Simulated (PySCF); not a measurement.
Gas-phase reaction: 4 Cl + 2 C4H6 (cyclic) = 2 t-C2H2Cl2 + C4H8 (cyclic)

Computed with PySCF (xtb for GFN2) and rigid-rotor harmonic-oscillator thermochemistry at 1 bar. † marks an energy on the PBE0/def2-TZVP geometry and frequencies; other levels use their own. MP2 freezes the core. 6-31G* has spherical d functions here. Open shells (unrestricted): Cl (multiplicity 2); the rest are closed-shell singlets. GFN2 has no spin-polarisation term. Spin-orbit splitting is ignored; it lowers the true energy and changes the entropy of Cl. B3LYP is the form with VWN-RPA correlation. MP2 isn't extrapolated to the basis-set limit.

| level | ΔH°(298 K), kJ |
|---|---|
| B3LYP/6-31G* | -725 |
| GFN2-xTB | -821 |
| HF/6-31G* | ? |
| MP2/def2-SVP† | -704 |
| MP2/def2-TZVPP† | -804 |
| PBE/def2-SVP | ? |
| PBE0/def2-SVP† | -760 |
| r2SCAN/def2-TZVP† | ? |
| LDA/def2-TZVP† | ? |
| ωB97M-V/def2-TZVP† | -798 |
| ωB97X-V/def2-TZVP† | -790 |

Q: Some entries are withheld; supply them.

A: 
- HF/6-31G*, ΔH°(298 K), kJ: -427
- PBE/def2-SVP, ΔH°(298 K), kJ: -814
- r2SCAN/def2-TZVP†, ΔH°(298 K), kJ: -809
- LDA/def2-TZVP†, ΔH°(298 K), kJ: -1010
